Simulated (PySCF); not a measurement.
Isomers of C12H10N2, from PBE0-D3(BJ)/def2-SVP geometry optimisation, gas phase in PySCF 2.14.0. One conformer each, no zero-point energy, no frequencies.

Problem. Which isomer lies lower at this level?
A. `[cH:1]1[cH:2][cH:3][c:4](/[N:5]=[N:6]\[c:7]2[cH:8][cH:9][cH:10][cH:11][cH:12]2)[cH:13][cH:14]1` with C3–C4–N5–N6 -137°, N5–N6–C7–C8 -137° (cis-azobenzene): A = 1415, B = 479.8, C = 425.3 MHz, dipole 3.23 D
B. `[cH:1]1[cH:2][cH:3][c:4](/[N:5]=[N:6]/[c:7]2[cH:8][cH:9][cH:10][cH:11][cH:12]2)[cH:13][cH:14]1` with C3–C4–N5–N6 180°, N5–N6–C7–C8 0°: A = 2738, B = 294.3, C = 265.7 MHz, dipole 0.00 D

Solution. B. That is `c1ccc(/N=N/c2ccccc2)cc1` (azobenzene), 13.4 kcal/mol below the other.

```csv
SMILES,mapped SMILES,E (Eh),relative (kcal/mol),relative (kJ/mol),dipole (D)
c1ccc(/N=N/c2ccccc2)cc1,[cH:1]1[cH:2][cH:3][c:4](/[N:5]=[N:6]/[c:7]2[cH:8][cH:9][cH:10][cH:11][cH:12]2)[cH:13][cH:14]1,-571.70252,0.0,0.0,0.00
c1ccc(/N=N\c2ccccc2)cc1,[cH:1]1[cH:2][cH:3][c:4](/[N:5]=[N:6]\[c:7]2[cH:8][cH:9][cH:10][cH:11][cH:12]2)[cH:13][cH:14]1,-571.68115,13.4,56.1,3.23
```

Of two timed runs behind this (PBE0-D3(BJ)/def2-SVP geometry optimisation; inputs of 24 atoms), the shorter needed 3.2 min of wall time and the longer 6.7 min, on 2 threads of Intel Xeon or Intel Xeon Platinum 8488C. The hosts were shared, so the times are rough.
